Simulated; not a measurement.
Input file:

```yaml
crystal:
  periodic: [false, false, false]
  atoms:
    - {symbol: Na, position_ang: [0.000000, 0.000000, 0.000000]}
    - {symbol: H, position_ang: [0.000000, 0.000000, -2.354150]}
    - {symbol: H, position_ang: [0.000000, 0.000000, 2.354150]}
basis:
  gaussian: {orbitals: pcseg-2}
total_charge: 1
magnetization: {spin_polarized: false, initial_magnetization: 2}
correlation: {active_space: {ras: {orbitals: [0, 2, 40], electrons: -1, max_holes: 2, max_particles: 2}, fixed_orbitals: true}}
accuracy: high
scf: {lower_state_search: off}
output: {forces: true}
```

```sh
$ dft run in.yaml --threads 1 --pin off --events-out ev --progress --plain --max-ram 2393MiB
```

Q: One thing in this input was set wrong on purpose, beside settings that are merely unusual. What is the gravest fault, and what does the program do?

A: Electron count of the space is wrong. How the run ends: refused.
```
Error: YAML parse error: error: line 11 column 69: invalid u8
  --> <input>:11:66
   |
 9 | …l_charge: 1
10 | …etization: {spin_polarized: false, initial_magnetization: 2}
11 | …elation: {active_space: {ras: {orbitals: [0, 2, 40], electrons: -1, max_holes: 2, max_particles: 2}, fixed_orbitals: true}}
   |                                                                  ^ invalid u8
12 | …racy: high
13 | … {lower_state_search: off}
   |
```

The run behind this (3 atoms in its input) lasted 0.03 s of wall time on one thread of Intel Xeon Platinum 8581C. The host was shared, and the program was a development build.
